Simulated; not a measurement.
In r²SCAN in a plane-wave PAW code, SiO2 in the orthorhombic phase (Pbcn; Si on 4c, O on 8d) relaxes to a = 4.072 Å, b = 5.030 Å, c = 4.483 Å. Si has 6 nearest neighbours from 1.76 Å (octahedral); O has 3 nearest neighbours from 1.76 Å (trigonal planar). Against the elements it lies at -270 kJ/mol of atoms, with no fitted shifts.

The Kohn–Sham gap is 6.75 eV (direct). The valence maximum lies at Γ and the conduction minimum at Γ. The screened hybrid HSE06 puts the gap at 7.86 eV. The electron mass is 0.39, 0.42, 0.42 mₑ (principal values). The hole mass is 0.40, 3.9, 4.9 mₑ (principal values).

An equation-of-state fit gives a bulk modulus of 327 GPa. The elastic constants imply a Debye temperature near 1230 K. Born charges are Si +3.95, O -1.98 e. Without the LO–TO term the highest mode at Γ lies at 933 cm^-1. Bader charges are Si +3.35, O -1.67 e.

Measured, for comparison: V (Å³/atom) 7.57 [room temperature; 300 K; as given in Stixrude, Lithgow-Bertelloni (2024), HeFESTo parameters 010123, as shipped in burnman 2.1.0] against 7.65. The calculation is for a static lattice.

The workflow started from a Materials Project entry (that database holds measured and hypothetical structures alike); the Crystallography Open Database copy checked does not list it. It is not the phase usual at ambient conditions (space group No. 92, 152, 154). Symmetry was held in the r²SCAN relaxation; of distortions, only those at the zone centre were tested. The references are the lowest solids computed at this level, not always the standard phases (solids in place of the gases).

Potentials: the later of the program's two PAW sets.
